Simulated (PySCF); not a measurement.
Identify the unknown among the candidates.

All candidates are C3H5F.

* 13C NMR: chemical shifts (computed TMS as zero) by class: 141.9 (1 C), 119.3 (1 C), 86.7 (1 C) ppm [GIAO PBE0/pcSseg-1]
* NMR, other nuclei: isotropic shieldings of nuclei other than C and H, by class: 433 (1 F) ppm [GIAO PBE0/pcSseg-1]
* Dipole: 1.74 D [PBE0/pcSseg-1]
* Rotational structure: rotational constants A, B, C: 17.720, 5.969, 4.596 GHz [GFN2-xTB]
* 1H NMR: chemical shifts (computed TMS as zero) by class: 5.98 (1 H), 5.89 (1 H), 5.61 (1 H), 5.31 (2 H) ppm [GIAO PBE0/pcSseg-1]
* Couplings: largest of the computed one-bond spin–spin couplings (means over like bonds): 19F–13C -230.9, 13C–1H +166.4, 13C–1H +166.0, 13C–1H +159.5, 13C–1H +153.7 (×2), 13C–13C +85.2, 13C–13C +47.9 Hz [B3LYP/pcJ-1]

The electronic properties come from PySCF, for the isolated species, density fitting. Levels stand in brackets. Geometry: GFN2-xTB, one conformer, isolated molecule. Each NMR value is the plain mean over a class of atoms that symmetry, rotation or inversion makes alike.

Question: Which candidate is it?
A. `C/C=C/F`
B. `C=CCF`
C. `C=C(C)F`

Answer: B. It is `C=CCF`. Numbering: `[CH2:1]=[CH:2][CH2:3][F:4]`. Its formula, C3H5F, gives 1 degree of unsaturation: 0 rings and 1 π bond in the structure found. 3 carbons fall into 3 classes; from least to most shielded: alkene CH carbon [C2] (141.9 ppm), terminal =CH2 carbon [C1] (119.3 ppm), sp3 C–F carbon [C3] (86.7 ppm). Hydrogen classes from least to most shielded: 1 H on an alkene CH carbon, C2 (5.98 ppm), 1 H on a terminal =CH2 carbon, C1 (5.89 ppm), 1 H on a terminal =CH2 carbon, C1 (5.61 ppm), 2 H on an sp3 C–F carbon, C3 (5.31 ppm). The other shieldings belong to: 433 ppm, alkyl fluorine [F4]. The couplings run between: -230.9 Hz, alkyl fluorine [F4] and sp3 C–F carbon [C3]; +166.4 Hz, terminal =CH2 carbon [C1] and its hydrogen; +166.0 Hz, terminal =CH2 carbon [C1] and its hydrogen; +159.5 Hz, alkene CH carbon [C2] and its hydrogen; +153.7 Hz, sp3 C–F carbon [C3] and its hydrogen (with 1 like pair); +85.2 Hz, terminal =CH2 carbon [C1] and alkene CH carbon [C2]; +47.9 Hz, alkene CH carbon [C2] and sp3 C–F carbon [C3]. The optimised geometry has point group Cs and is an asymmetric top.

The others, at the same levels:
- `C=C(C)F` fails: its computed 13C shifts are 175.0 (1 C), 95.5 (1 C), 21.0 (1 C) ppm, 1H shifts are 4.75 (1 H), 4.41 (1 H), 2.00 (3 H) ppm and rotational constant A is 10.187 GHz (against 17.720 GHz).
- `C/C=C/F` fails: its computed 13C shifts are 158.8 (1 C), 113.3 (1 C), 13.6 (1 C) ppm, 1H shifts are 6.83 (1 H), 5.62 (1 H), 1.70 (3 H) ppm and rotational constant A is 43.847 GHz (against 17.720 GHz).

Each candidate is one conformer, not necessarily the lowest. The conformers computed, where there is a choice (atom-mapped SMILES and torsion angles):
- `[CH2:1]=[CH:2][CH2:3][F:4]`: C1–C2–C3–F4 0°

One-bond C–F couplings are unscaled; at this level they come out some 30 % too large in size.

Run times: 6 timed runs behind this (inputs of 9 atoms) took 4.1 to 13 s of wall time each (median 8 s), on one thread (processor not recorded). Of these: PBE0/pcSseg-1 NMR shielding (3 runs), 4.1 to 7.9 s each; B3LYP/pcJ-1 indirect spin-spin coupling, 13 s. The times give a sense of scale, and aren't a controlled comparison.
